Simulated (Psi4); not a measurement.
# AlH2SF (SMILES [F][AlH][SH]) at B3LYP/6-31G(d) (Cartesian functions), part 2 of 2

Psi4 1.11. Earlier steps stand in the parts before.

### Step 3. The triplet

The input, run.py:

```python
import psi4

psi4.set_memory('1600 MB')
psi4.set_num_threads(1)
psi4.core.set_output_file('output.dat', False)

molecule = psi4.geometry("""
0 3
F     -1.203500    -1.535800     0.877500
Al    -0.513900    -0.309100     0.024800
S      1.536100     0.182600     0.533500
H     -1.341100     0.430400    -1.085200
H      1.572300     1.158200    -0.392100
symmetry c1
""")

options = {'basis': '6-31G*', 'reference': 'uks', 'puream': False, 'e_convergence': 1e-09, 'd_convergence': 1e-08, 'scf_type': 'pk', 'dft_radial_points': 99, 'dft_spherical_points': 590, 'maxiter': 200}
psi4.set_options(options)

energy_value, wavefunction = psi4.energy('B3LYP', return_wfn=True)
psi4.oeprop(wavefunction, 'LOWDIN_CHARGES', 'DIPOLE', 'QUADRUPOLE')
print(f'B3LYP energy: {energy_value:.10f} Eh')
for k, v in sorted(psi4.core.scalar_variables().items()):
    print(f'{k:45s} {v:18.10f}')
```

On the command line:

```
python run.py
```

output.dat:

```text
=> Loading Basis Set <=

    Name: 6-31G*
    Role: ORBITAL
    Keyword: BASIS

         ---------------------------------------------------------
                                   SCF
                              UKS Reference
                        1 Threads,   1525 MiB Core
         ---------------------------------------------------------

  ==> Geometry <==

    Molecular point group: c1
    Full point group: C1

    Geometry (in Angstrom), charge = 0, multiplicity = 3:

       Center              X                  Y                   Z               Mass
    ------------   -----------------  -----------------  -----------------  -----------------
         F           -1.361250225017    -1.159665335166     0.465977644890    18.998403162730
         AL          -0.671650225017     0.067034664834    -0.386722355110    26.981538530000
         S            1.378349774983     0.558734664834     0.121977644890    31.972071174400
         H           -1.498850225017     0.806534664834    -1.496722355110     1.007825032230
         H            1.414549774983     1.534334664834    -0.803622355110     1.007825032230

  Running in c1 symmetry.

  Rotational constants: A =      0.79232  B =      0.11926  C =      0.10366 [cm^-1]
  Rotational constants: A =  23753.26005  B =   3575.44226  C =   3107.66352 [MHz]
  Nuclear repulsion =  130.763162013636162

  Charge       = 0
  Multiplicity = 3
  Electrons    = 40
  Nalpha       = 21
  Nbeta        = 19

  ==> Algorithm <==

  SCF Algorithm Type is PK.
  DIIS enabled.
  MOM disabled.
  Fractional occupation disabled.
  Guess Type is SAD.
  Energy threshold   = 1.00e-09
  Density threshold  = 1.00e-08
  Integral threshold = 1.00e-12

  ==> Primary Basis <==

  Basis Set: 6-31G*
    Blend: 6-31G*
    Number of shells: 26
    Number of basis functions: 57
    Number of Cartesian functions: 57
    Spherical Harmonics?: false
    Max angular momentum: 2

  ==> DFT Potential <==

   => LibXC <=

    Version 7.1.2

   => Composite Functional: B3LYP <=

    B3LYP Hyb-GGA Exchange-Correlation Functional

    Deriv               =              1
    GGA                 =           TRUE
    Meta                =          FALSE

    Exchange Hybrid     =           TRUE
    MP2 Hybrid          =          FALSE

   => Exchange Functionals <=

    0.0800   Slater exchange
    0.7200         Becke 88

   => Exact (HF) Exchange <=

    0.2000               HF

   => Correlation Functionals <=

    0.1900   Vosko, Wilk & Nusair (VWN5_RPA)
    0.8100   Lee, Yang & Parr

   => LibXC Density Thresholds  <==

    XC_HYB_GGA_XC_B3LYP:  1.00E-15

   => Molecular Quadrature <=

    Radial Scheme          =       TREUTLER
    Pruning Scheme         =           NONE
    Nuclear Scheme         =       TREUTLER

    Blocking Scheme        =         OCTREE
    BS radius alpha        =              1
    Pruning alpha          =              1
    Radial Points          =             99
    Spherical Points       =            590
    Total Points           =         279799
    Total Blocks           =           2096
    Max Points             =            256
    Max Functions          =             56
    Weights Tolerance      =       1.00E-15

  ==> Integral Setup <==

  Using in-core PK algorithm.
   Calculation information:
      Number of atoms:                   5
      Number of AO shells:              26
      Number of primitives:             77
      Number of atomic orbitals:        57
      Number of basis functions:        57

      Integral cutoff                 1.00e-12
      Number of threads:                 1

  Performing in-core PK
  Using 2734062 doubles for integral storage.
  We computed 55350 shell quartets total.
  Whereas there are 61776 unique shell quartets.

  ==> DiskJK: Disk-Based J/K Matrices <==

    J tasked:                  Yes
    K tasked:                  Yes
    wK tasked:                  No
    Memory [MiB]:              768
    Schwarz Cutoff:          1E-12

  Cached 100.0% of DFT collocation blocks in 0.367 [GiB].

  Minimum eigenvalue in the overlap matrix is 6.4184063639E-03.
  Reciprocal condition number of the overlap matrix is 1.1889909504E-03.
    Using symmetric orthogonalization.

  ==> Pre-Iterations <==

  SCF Guess: Superposition of Atomic Densities via on-the-fly atomic UHF (no occupation information).

   -------------------------
    Irrep   Nso     Nmo
   -------------------------
     A         57      57
   -------------------------
    Total      57      57
   -------------------------

  ==> Iterations <==

                        Total Energy        Delta E     RMS |[F,P]|

   @UKS iter SAD:  -741.23286113033021   -7.41233e+02   0.00000e+00
   @UKS iter   1:  -741.44637681842869   -2.13516e-01   8.91295e-03 ADIIS/DIIS
   @UKS iter   2:  -740.10027646137928    1.34610e+00   2.85938e-02 ADIIS/DIIS
   @UKS iter   3:  -741.54570032556103   -1.44542e+00   2.48090e-03 ADIIS/DIIS
   @UKS iter   4:  -741.56020804213574   -1.45077e-02   7.60229e-04 ADIIS/DIIS
   @UKS iter   5:  -741.56137545090746   -1.16741e-03   2.61475e-04 ADIIS/DIIS
   @UKS iter   6:  -741.56149460978122   -1.19159e-04   6.57904e-05 DIIS
   @UKS iter   7:  -741.56150812672138   -1.35169e-05   1.57174e-05 DIIS
   @UKS iter   8:  -741.56150985664260   -1.72992e-06   6.70522e-06 DIIS
   @UKS iter   9:  -741.56151071804811   -8.61406e-07   4.66764e-06 DIIS
   @UKS iter  10:  -741.56151188673755   -1.16869e-06   4.06178e-06 DIIS
   @UKS iter  11:  -741.56151138914583    4.97592e-07   3.79826e-06 DIIS
   @UKS iter  12:  -741.56150922405629    2.16509e-06   1.92319e-06 DIIS
   @UKS iter  13:  -741.56150911067562    1.13381e-07   9.40255e-07 DIIS
   @UKS iter  14:  -741.56150916723016   -5.65545e-08   1.00672e-06 DIIS
   @UKS iter  15:  -741.56150899792908    1.69301e-07   7.11364e-07 DIIS
   @UKS iter  16:  -741.56150892078904    7.71400e-08   2.56137e-07 DIIS
   @UKS iter  17:  -741.56150891672860    4.06044e-09   7.76647e-08 DIIS
   @UKS iter  18:  -741.56150891663628    9.23137e-11   5.21754e-08 DIIS
   @UKS iter  19:  -741.56150891662321    1.30740e-11   1.69139e-08 DIIS
   @UKS iter  20:  -741.56150891662583   -2.61480e-12   9.76774e-09 DIIS
  Energy and wave function converged.

  ==> Post-Iterations <==

   Electrons on quadrature grid:
      Nalpha   =   21.0000013619 ; deviation = 1.362e-06
      Nbeta    =   19.0000011553 ; deviation = 1.155e-06
      Ntotal   =   40.0000025173 ; deviation = 2.517e-06

   @Spin Contamination Metric:   7.987911710E-03
   @S^2 Expected:                2.000000000E+00
   @S^2 Observed:                2.007987912E+00
   @S   Expected:                1.000000000E+00
   @S   Observed:                1.000000000E+00

    Orbital Energies [Eh]
    ---------------------

    Alpha Occupied:

       1A    -89.015083     2A    -56.027027     3A    -24.630571
       4A     -8.080769     5A     -6.050635     6A     -6.041022
       7A     -6.034733     8A     -4.122391     9A     -2.676696
      10A     -2.676552    11A     -2.672709    12A     -1.108082
      13A     -0.863030    14A     -0.527430    15A     -0.458988
      16A     -0.429917    17A     -0.406997    18A     -0.374588
      19A     -0.370123    20A     -0.314783    21A     -0.090161

    Alpha Virtual:

      22A     -0.059150    23A     -0.028476    24A      0.035353
      25A      0.108294    26A      0.128548    27A      0.169050
      28A      0.188433    29A      0.244204    30A      0.271144
      31A      0.292406    32A      0.313349    33A      0.394338
      34A      0.410908    35A      0.499423    36A      0.549419
      37A      0.561671    38A      0.611466    39A      0.647674
      40A      0.699649    41A      0.755494    42A      0.782080
      43A      0.979573    44A      1.100716    45A      1.118139
      46A      1.285818    47A      1.316763    48A      1.372783
      49A      1.681573    50A      1.891360    51A      1.897314
      52A      2.037856    53A      2.054922    54A      2.061968
      55A      2.614874    56A      3.747421    57A      4.181867

    Beta Occupied:

       1A    -89.009179     2A    -56.025071     3A    -24.627147
       4A     -8.074920     5A     -6.037430     6A     -6.031389
       7A     -6.031359     8A     -4.119945     9A     -2.675364
      10A     -2.671364    11A     -2.669506    12A     -1.100501
      13A     -0.822609    14A     -0.515009    15A     -0.442293
      16A     -0.399913    17A     -0.367236    18A     -0.354879
      19A     -0.311892

    Beta Virtual:

      20A     -0.281227    21A     -0.049904    22A     -0.001767
      23A      0.000284    24A      0.041679    25A      0.114882
      26A      0.146060    27A      0.197834    28A      0.199707
      29A      0.252998    30A      0.282355    31A      0.319733
      32A      0.330733    33A      0.412560    34A      0.448885
      35A      0.531699    36A      0.563536    37A      0.573730
      38A      0.668608    39A      0.681317    40A      0.711868
      41A      0.789636    42A      0.806404    43A      1.008104
      44A      1.105132    45A      1.121762    46A      1.288883
      47A      1.328121    48A      1.374409    49A      1.683726
      50A      1.895649    51A      1.901906    52A      2.045965
      53A      2.060676    54A      2.067375    55A      2.622364
      56A      3.766794    57A      4.186942

    Final Occupation by Irrep:
              A
    DOCC [    19 ]
    SOCC [     2 ]
    NA   [    21 ]
    NB   [    19 ]

  @UKS Final Energy:  -741.56150891662583

   => Energetics <=

    Nuclear Repulsion Energy =            130.7631620136361619
    One-Electron Energy =               -1287.4313148922901746
    Two-Electron Energy =                 459.9282660951622006
    DFT Exchange-Correlation Energy =     -44.8216221331340421
    Empirical Dispersion Energy =           0.0000000000000000
    VV10 Nonlocal Energy =                  0.0000000000000000
    Total Energy =                       -741.5615089166258258

  UHF NO Occupations:
  HONO-2 :   19  A 1.9975238
  HONO-1 :   20  A 1.0000000
  HONO-0 :   21  A 1.0000000
  LUNO+0 :   22  A 0.0024762
  LUNO+1 :   23  A 0.0011698
  LUNO+2 :   24  A 0.0001722
  LUNO+3 :   25  A 0.0001100

Computation Completed

Properties will be evaluated at   0.000000,   0.000000,   0.000000 [a0]

Properties computed using the SCF density matrix

 Multipole Moments:

 ------------------------------------------------------------------------------------
     Multipole            Electronic (a.u.)      Nuclear  (a.u.)        Total (a.u.)
 ------------------------------------------------------------------------------------

 L = 1.  Multiply by 2.5417464519 to convert [e a0] to [Debye]
 Dipole X            :          0.4522089            1.8643868            2.3165957
 Dipole Y            :         -2.1319604            3.2410439            1.1090836
 Dipole Z            :          2.2767077           -2.2342122            0.0424954
 Magnitude           :                                                    2.5687522

 ------------------------------------------------------------------------------------

	total time  =          9 seconds =       0.15 minutes

Properties will be evaluated at   0.000000,   0.000000,   0.000000 [a0]
OEProp: No title given, name of density matrix used for the following properties is 'SCF alpha density'

 Multipole Moments:

 ------------------------------------------------------------------------------------
     Multipole            Electronic (a.u.)      Nuclear  (a.u.)        Total (a.u.)
 ------------------------------------------------------------------------------------

 L = 1.  Multiply by 2.5417464519 to convert [e a0] to [Debye]
 Dipole X            :          0.4522089            1.8643868            2.3165957
 Dipole Y            :         -2.1319604            3.2410439            1.1090836
 Dipole Z            :          2.2767077           -2.2342122            0.0424954
 Magnitude           :                                                    2.5687522

 L = 2.  Multiply by 1.3450342976 to convert [e a0^2] to [Debye ang]
 Quadrupole XX       :       -228.6318816          204.2169652          -24.4149163
 Quadrupole XY       :        -94.3527775           96.0818888            1.7291113
 Quadrupole XZ       :         -6.1698802            5.2297639           -0.9401163
 Quadrupole YY       :        -96.2054007           71.9978895          -24.2075112
 Quadrupole YZ       :         22.5522774          -23.3909975           -0.8387201
 Quadrupole ZZ       :        -50.6552558           25.0776751          -25.5775806
 Traceless XX        :       -103.4677022          103.7861220            0.3184197
 Traceless YY        :         28.9587787          -28.4329538            0.5258248
 Traceless ZZ        :         74.5089236          -75.3531681           -0.8442446

 ------------------------------------------------------------------------------------
  Lowdin Charges: (a.u.)
   Center  Symbol    Alpha    Beta     Spin     Total
       1     F     4.71012  4.61810  0.09202 -0.32822
       2    AL     7.07971  6.12414  0.95557 -0.20385
       3     S     8.33296  7.31318  1.01978  0.35386
       4     H     0.47677  0.52528 -0.04850 -0.00205
       5     H     0.40044  0.41930 -0.01887  0.18026

  Total alpha = 21.00000, Total beta = 19.00000, Total charge = -0.00000
```

On the terminal:

```text
B3LYP energy: -741.5615089166 Eh
CURRENT ENERGY                                   -741.5615089166
CURRENT REFERENCE ENERGY                         -741.5615089166
DD SOLVATION ENERGY                                 0.0000000000
DFT FUNCTIONAL TOTAL ENERGY                      -741.5615089166
DFT TOTAL ENERGY                                 -741.5615089166
DFT VV10 ENERGY                                     0.0000000000
DFT XC ENERGY                                     -44.8216221331
GRID ELECTRONS ALPHA                               21.0000013619
GRID ELECTRONS BETA                                19.0000011553
GRID ELECTRONS TOTAL                               40.0000025173
NUCLEAR REPULSION ENERGY                          130.7631620136
ONE-ELECTRON ENERGY                             -1287.4313148923
PCM POLARIZATION ENERGY                             0.0000000000
PE ENERGY                                           0.0000000000
SCF ITERATION ENERGY                             -741.5615089166
SCF ITERATIONS                                     20.0000000000
SCF TOTAL ENERGY                                 -741.5615089166
TWO-ELECTRON ENERGY                               459.9282660952
XC GRID RADIAL POINTS                              99.0000000000
XC GRID SPHERICAL POINTS                          590.0000000000
XC GRID TOTAL POINTS                           279799.0000000000
```

Wall time 10 s (1 thread of AMD EPYC 9R45 (Zen 5), shared host); peak memory 0.62 GiB.

### Step 4. Outcome

This closing draws on all 2 parts.

Level: B3LYP/6-31G* (Cartesian functions).

```
                                        quantity          value
                           singlet: total energy  -741.77651 Eh
                          singlet: dipole moment         1.98 D
                            singlet: HOMO energy       -7.68 eV
                            singlet: LUMO energy       -1.04 eV
                          singlet: HOMO–LUMO gap        6.64 eV
                           triplet: total energy  -741.56151 Eh
                          triplet: dipole moment         6.53 D
     triplet: HOMO energy (highest over α and β)       -2.45 eV
                                   triplet: ⟨S²⟩          2.008
vertical energy of the triplet above the singlet       5.851 eV
```

In words: At this shape the triplet lies 5.85 eV (564 kJ/mol) above the singlet.
